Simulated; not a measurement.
Start from `CNC(F)(F)F` and change one atom or group to get `FC(F)(F)Cl`.

PBE0-D4/def2-TZVP geometries, multiplicity 1.

```
                                                                                  property  `CNC(F)(F)F`
                                                     HOMO–LUMO gap (B3LYP/def2-TZVPP) / eV          8.46
ideal-gas entropy at 298 K and 1 bar (rigid rotor, harmonic PBE0-D4/def2-TZVP) / J/(mol·K)           324
                                            zero-point energy (PBE0-D4/def2-TZVP) / kJ/mol         184.1
                                        size of the dipole moment (ωB97M-V/def2-TZVPP) / D          2.64
                                                       HOMO–LUMO gap (PBE/def2-TZVPP) / eV          6.66
                                                        LUMO energy (PBE0/def2-TZVPP) / eV          1.06
```

Question: What does the change do to each property? (Best estimate.)

Answer: Computed: 
```csv
property,`FC(F)(F)Cl`,shift
HOMO–LUMO gap (B3LYP/def2-TZVPP) / eV,9.51,1.05
"ideal-gas entropy at 298 K and 1 bar (rigid rotor, harmonic PBE0-D4/def2-TZVP) / J/(mol·K)",285,-39
zero-point energy (PBE0-D4/def2-TZVP) / kJ/mol,40.0,-144.1
size of the dipole moment (ωB97M-V/def2-TZVPP) / D,0.40,-2.24
HOMO–LUMO gap (PBE/def2-TZVPP) / eV,7.39,0.73
LUMO energy (PBE0/def2-TZVPP) / eV,0.10,-0.96
```

With PBE0 the HOMO falls by 2.03 eV and the LUMO falls by 0.96 eV, so the gap widens by about 1.07 eV. PBE moves the HOMO by -2.01 eV and ωB97M-V by -1.98 eV. The zero-point energy changes by -144.1 kJ/mol with -15 modes. Dipoles are sizes alone; their direction can turn.

B3LYP here is the variant with VWN-RPA as its local correlation; programs differ in this.

Positive LUMOs are unbound, so they and the gaps depend on the basis.

Wall-clock times of runs on species here (5 to 10 atoms): PBE0-D4/def2-TZVPP single point (2 runs), 1.3 to 4.1 s each; B97M-V/def2-TZVPP single point (2 runs), 3.1 to 7 s each; wB97M-V/def2-TZVPP single point (2 runs), 4.6 to 11 s each; PBE0-D4/def2-TZVP relaxation (2 runs), 11 to 40 s each; PBE0-D4/def2-TZVP vibrational analysis (2 runs), 26 s to 2.9 min each. They ran on 2 to 4 threads of Intel Xeon Platinum 8259CL (where recorded). Some hosts were shared, so the times are rough. The program was a development build.
